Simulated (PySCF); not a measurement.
Two species compared at the same levels of theory.

First species: heptazine, C6H3N7.
SMILES with atom numbers: `[CH:1]1=[N:2][C:3]2=[N:4][CH:5]=[N:6][C:7]3=[N:8][CH:9]=[N:10][C:11](=[N:12]1)[N:13]23` (hydrogens: H14 on C1; H15 on C5; H16 on C9)

Cartesian coordinates in Å at the GFN2-xTB level; atoms count from 1:
```
atom  x, y, z in Å
C1     2.5973    0.1159    0.2429
N2     2.0676   -1.0901    0.2074
C3     0.7472   -1.1702    0.1877
N4     0.1185   -2.3338    0.1542
C5    -1.1988   -2.3066    0.1363
N6    -1.9786   -1.2445    0.1466
C7    -1.3881   -0.0611    0.1811
N8    -2.0817    1.0654    0.1952
C9    -1.4000    2.1925    0.2315
N10   -0.0904    2.3367    0.2539
C11    0.6396    1.2333    0.2405
N12    1.9620    1.2702    0.2606
N13   -0.0004    0.0007    0.2038
H14    3.6785    0.1634    0.2597
H15   -1.6969   -3.2671    0.1103
H16   -1.9834    3.1041    0.2443
```

Second species: C6H15P.
Numbering: `[CH3:1][CH2:2][PH:3][C:4]([CH3:5])([CH3:6])[CH3:7]` (hydrogens: H8, H9, H10 on C1; H11, H12 on C2; H13 on P3; H14, H15, H16 on C5; H17, H18, H19 on C6; H20, H21, H22 on C7)

Structure used (GFN2-xTB), in Å, numbered top down from 1:
```
atom  x, y, z in Å
C1     3.233   -0.224   -0.156
C2     1.795    0.146   -0.501
P3     0.690   -0.222    0.955
C4    -1.044    0.066    0.251
C5    -2.004   -0.437    1.333
C6    -1.241    1.568    0.052
C7    -1.312   -0.680   -1.053
H8     3.313   -1.288    0.057
H9     3.568    0.322    0.724
H10    3.900    0.014   -0.983
H11    1.468   -0.403   -1.387
H12    1.730    1.217   -0.711
H13    0.672   -1.610    0.740
H14   -3.038   -0.254    1.041
H15   -1.875   -1.507    1.493
H16   -1.816    0.074    2.276
H17   -2.275    1.783   -0.213
H18   -0.601    1.943   -0.745
H19   -1.002    2.107    0.968
H20   -2.362   -0.573   -1.325
H21   -0.715   -0.282   -1.870
H22   -1.097   -1.742   -0.946
```

Levels: PBE0/pcSseg-1 for dipole moment, HOMO energy, LUMO energy and HOMO–LUMO gap; GFN2-xTB for rotational constant A and rotational constant C. Geometries: GFN2-xTB. Each structure is a single optimised conformer of the isolated species, non-relativistic unless stated. Electronic properties by PySCF.

The conformers computed, where there is a choice (atom-mapped SMILES and torsion angles):
- `[CH3:1][CH2:2][PH:3][C:4]([CH3:5])([CH3:6])[CH3:7]`: C1–C2–P3–C4 -172°, C2–P3–C4–C5 171°

Values for the first species:

| Item | Value |
| --- | --- |
| Dipole moment | 0.00 D |
| HOMO energy | -7.60 eV |
| LUMO energy | -3.28 eV |
| HOMO–LUMO gap | 4.32 eV |
| Rotational constant A | 1.243 GHz |
| Rotational constant C | 0.621 GHz |

**Question.** Estimate the same properties for the second species, and the change in each.

**Answer.** 
```tsv
property	first	second	second less first
dipole moment	0.00 D	1.32 D	+1.32 D
HOMO energy	-7.60 eV	-6.66 eV	+0.94 eV
LUMO energy	-3.28 eV	0.83 eV	+4.11 eV
HOMO–LUMO gap	4.32 eV	7.49 eV	+3.17 eV
rotational constant A	1.243 GHz	3.592 GHz	+2.349 GHz
rotational constant C	0.621 GHz	1.158 GHz	+0.537 GHz
```

On the first: Point group D3h forbids a permanent dipole, so the rigid molecule has no electric-dipole pure rotational spectrum.

On the second: The dipole matches unit charges of opposite sign 0.28 Å apart (1 e·Å = 4.8032 D). A dipole of 1.32 D is allowed in C1, and pure rotational transitions are dipole-allowed.

Of two timed runs behind this (PBE0/pcSseg-1 NMR shielding; inputs of 16 to 22 atoms), the shorter took 55 s of wall time and the longer 97 s, on one thread of Arm Neoverse N1 (where recorded). Some hosts were shared with other jobs, which can slow a run.
